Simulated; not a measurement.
Reaction (isomerisation): `O=CC1CO1` → `O=C/C=C\O`

Program: an electronic-structure code. Geometries: PBE0-D4/def2-TZVP. ΔE: electronic, gas phase. CCSD(T)/CBS is the MP2 limit (def2-TZVPP, def2-QZVPP) plus CCSD(T) − MP2 in def2-TZVPP, frozen cores. DFT in def2-TZVPP. B3LYP here is the variant with VWN-RPA as its local correlation; programs differ in this. Each species was taken in one conformer, which may not be the lowest.

Q: Is it downhill or uphill in electronic energy at CCSD(T)/CBS, and by how much? (An estimate is asked.)

A: the program gave: Downhill: ΔE = -114.9 kJ/mol.

Q: What do these levels give: BLYP-D4, PBE0-D4, r2SCANh-D4, r2SCAN0-D4, B3LYP, MP2/def2-SVP, CCSD/def2-SVP, HF/def2-TZVPP, MP2/def2-TZVPP, CCSD/def2-TZVPP, SCS-MP2/def2-QZVPP, CCSD/CBS(def2)? (Estimate.)

A: the program gave: BLYP-D4 -138.0, PBE0-D4 -118.2, r2SCANh-D4 -124.7, r2SCAN0-D4 -120.2, B3LYP -128.0, MP2/def2-SVP -117.0, CCSD/def2-SVP -108.5, HF/def2-TZVPP -104.0, MP2/def2-TZVPP -112.5, CCSD/def2-TZVPP -104.9, SCS-MP2/def2-QZVPP -105.8, CCSD/CBS(def2) -108.0 kJ/mol.

Largest T1 diagnostic among the species: 0.018.

Leaving LDA and LC-ωPBE aside and taking each functional with its dispersion term where it has one, the values, not all of them listed here, spread over 33.2 kJ/mol, from BLYP-D4 to ωB97X-V. LDA lies −18.1 kJ/mol from PBE without D4. From PBE to PBE0 (25 % exact exchange), in def2-TZVPP and without D4, ΔE moves by +8.8 kJ/mol. In def2-TZVPP, CCSD(T) changes the Hartree–Fock value by −7.8 kJ/mol (the triples alone add −6.9 kJ/mol) and MP2 changes it by −8.5 kJ/mol.

Wall-clock times of runs on species here (9 atoms): BLYP-D4/def2-TZVPP single point (2 runs), 1.3 to 1.5 s each; PBE0-D4/def2-TZVPP single point (2 runs), 1.8 to 2.3 s each; r2SCAN0-D4/def2-TZVPP single point (2 runs), 3.1 to 3.3 s each; wB97X-V/def2-TZVPP single point (2 runs), 4.5 to 5 s each; PBE0-D4/def2-TZVP relaxation (2 runs), 20 to 21 s each; PBE0-D4/def2-TZVP vibrational analysis (2 runs), 80 to 84 s each. They ran on 2 to 4 threads (processor not recorded). The program was a development build.
